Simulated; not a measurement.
A nudged elastic band was laid between two geometries of H$_{4}$Si (5 atoms, charge 0, multiplicity 1).

All numbers below come from an electronic-structure code, RKS B3LYP-D4/def2-SVP.

```yaml
movable_images: 5
climbing_image: yes
spring: 5.0 eV/Å²
optimiser: quadratic models (default)
start_path: through a guess of the saddle point
force_threshold: 0.05 eV/Å
iteration_limit: 60
end_points: relaxed
```

First end point:

```xyz
5
Properties=species:S:1:pos:R:3
Si 0.241 0.000 0.171
H 0.241 0.000 1.661
H 1.647 0.000 -0.326
H -0.461 1.217 -0.326
H -0.461 -1.217 -0.326
```

Last end point:

```xyz
5
Properties=species:S:1:pos:R:3
Si -0.606 0.000 0.448
H 1.053 0.000 1.118
H 1.279 0.000 0.328
H -0.260 1.124 -0.520
H -0.260 -1.124 -0.520
```

(1) What changes between the two ends?

(2) What energy profile does the band end with?

(3) What is the geometry of the highest image?

(4) What are the harmonic wavenumbers there?

Results:

(1) Bonds formed: H2–H3. H4Si becomes H2 + H2Si.

(2) The run converged. The highest image is number 5 of 0 to 6, 2.52 eV above the first end and 0.23 eV above the last; the last end lies 2.29 eV above the first. A vibrational analysis at the climbing image gives one clearly imaginary mode, 1128i cm⁻¹: a first-order saddle point.

```
image  path coordinate (Å)  energy (eV)  H2–H3 (Å)
    0                 0.00         0.00       2.43
    1                 0.26         0.17       2.18
    2                 0.51         0.70       1.92
    3                 0.77         1.50       1.66
    4                 1.03         2.24       1.40
    5                 1.29         2.52       1.13
    6                 1.67         2.29       0.82
```

(3) 
```xyz
5
Properties=species:S:1:pos:R:3
Si -0.376 0.000 0.386
H 0.898 0.000 1.248
H 1.277 0.000 0.179
H -0.296 1.218 -0.479
H -0.296 -1.218 -0.479
```

(4) 1128i, 744, 747, 976, 1030, 1635, 2095, 2191, 2212 cm⁻¹.

Run time: 48 s on 1 thread of AMD EPYC 7R43 64-Core Processor (Zen 3), with other jobs on the host, peak memory 0.1 GiB.
